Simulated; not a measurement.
```yaml
crystal:
  periodic: [false, false, false]
  atoms:
    - {symbol: C, position_ang: [-0.010989, -1.242212, 0.660819]}
    - {symbol: N, position_ang: [0.518179, -0.232773, -0.500422]}
    - {symbol: C, position_ang: [-0.203712, 1.143941, -0.598804]}
    - {symbol: F, position_ang: [-1.648619, 0.972805, -0.947588]}
    - {symbol: F, position_ang: [0.449031, 1.987092, -1.646094]}
    - {symbol: F, position_ang: [-0.186425, 1.964738, 0.681858]}
    - {symbol: H, position_ang: [0.142130, -0.805087, 1.797086]}
    - {symbol: H, position_ang: [0.591550, -2.298087, 0.556783]}
    - {symbol: H, position_ang: [-1.196904, -1.471274, 0.485149]}
    - {symbol: H, position_ang: [1.638718, -0.076490, -0.485425]}
basis:
  gaussian: {orbitals: x2c-TZVPPall}
magnetization: {spin_polarized: true, initial_magnetization: 1}
hamiltonian: {xc: {name: LC-wPBE}}
output: {forces: true}
```

```sh
$ dft run in.yaml --threads 4 --pin off --events-out ev --progress --plain --max-ram 10444MiB
```

Output, abridged:

```
Error: a molecule whose nuclei and cores have a total charge of 50 cannot have a net charge of 0 together with 1 unpaired electrons
```

Question: Something in this input is off. What?

Answer: The number of unpaired electrons doesn't fit the electron count. The input was rejected before any iteration.
